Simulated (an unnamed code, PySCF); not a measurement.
Reaction: LiF (SMILES [Li][F]) → LiF+ (parent SMILES [F][Li], doublet) + e-
Each species at its own B3LYP-D3(BJ)/def2-TZVP minimum (unnamed code).

Wanted: adiabatic ionisation energy (0 K, zero-point energies from PySCF's Hessians at B3LYP-D3(BJ)/def2-TZVP), in eV. UHF or UKS for unpaired electrons; spin-orbit terms are left out. Correlated methods leave the cores frozen. No relativity. CBS(X,Y): correlation extrapolated as X^-3, Hartree-Fock from the larger set. A bracket is a step between two methods taken in the basis named. Full CI freezes restricted core orbitals, also for open shells; the composite that ends in it estimates full CI at the basis-set limit.

Measured: 11.30 eV (CCCBDB table in ASE).

Q: What does PBE/def2-TZVPD (unnamed code) give here, and how do the other levels compare?

A: PBE gives 11.22 eV, 0.08 eV below it. Differences of the others from the tabulated value: r2SCAN/def2-TZVPD (unnamed code) -0.41; B3LYP/def2-TZVPD (unnamed code) -0.12; PBE0/def2-TZVPD (unnamed code) -0.39; wB97M-V/def2-TZVPD (unnamed code) -0.33; CCSD(T)/CBS(def2-TZVPP,def2-QZVPP) (unnamed code) -0.29; CCSD(T)/CBS(def2-TZVPP,def2-QZVPP) + [CCSDT(Q) - CCSD(T)]/def2-QZVPP + [FCI - CCSDT(Q)]/def2-SVP (unnamed code) -0.29 eV. None lies nearer to the tabulated value than PBE, but that is no proof of PBE's accuracy here. The highest level lies far from the tabulated value, which was not checked at its source: another state, a value that isn't adiabatic, missing terms or a fault of the table are possible.
